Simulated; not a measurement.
Band gap (eV) of solids built of layers or chains (chains in trigonal Se and TlGaTe₂, layers in the others), at two levels: HSE06 (plane waves, PAW), and HSE06+SOC (plane waves, PAW).

```tsv
solid	HSE06	HSE06+SOC	shift (eV)
CdCl₂ (R-3m, No. 166)	4.80	4.79	-0.01
trigonal Se	1.78	1.75	-0.03
1T (CdI2-type) ZrSe₂	0.88	0.73	-0.15
1T (CdI2-type) MgI₂	4.45	4.09	-0.36
1T (CdI2-type) HfS₂	1.85	1.84	-0.01
tetradymite Bi₂Se₃	0.65	0.15	-0.50
TlGaTe₂ (I4/mcm, No. 140)	0.83	0.69	-0.14
1T (CdI2-type) SnS₂	2.25	2.25	0.00
```

The shifts run from -0.50 eV to 0.00 eV, with a median of -0.09 eV.

Of 8 rows, HSE06+SOC is the larger in 0 and the smaller in 7.

Database compounds that came out metallic weren't drawn.

Run without spin polarisation: CdCl2 (HSE06 alone), trigonal Se (HSE06 alone), 1T (CdI2-type) ZrSe2 (HSE06 alone), 1T (CdI2-type) MgI2 (HSE06 alone), 1T (CdI2-type) HfS2 (HSE06 alone), tetradymite Bi2Se3 (HSE06 alone), TlGaTe2 (HSE06 alone), 1T (CdI2-type) SnS2 (HSE06 alone).

Density-functional gaps are differences of (generalised) Kohn–Sham levels.

Levels without +SOC have no spin–orbit coupling; where heavier elements are present it shifts gaps, mostly down, and can invert bands. Cells: HSE06 at the measured cell for 5 of them, at the measured cell (atoms relaxed with PBEsol) for 3 of them; HSE06+SOC at the measured cell for 5 of them, at the measured cell (atoms relaxed with PBEsol) for 3 of them. The program's density-functional and Hartree–Fock values are scalar-relativistic unless marked +SOC, with PAW data made under PBE.
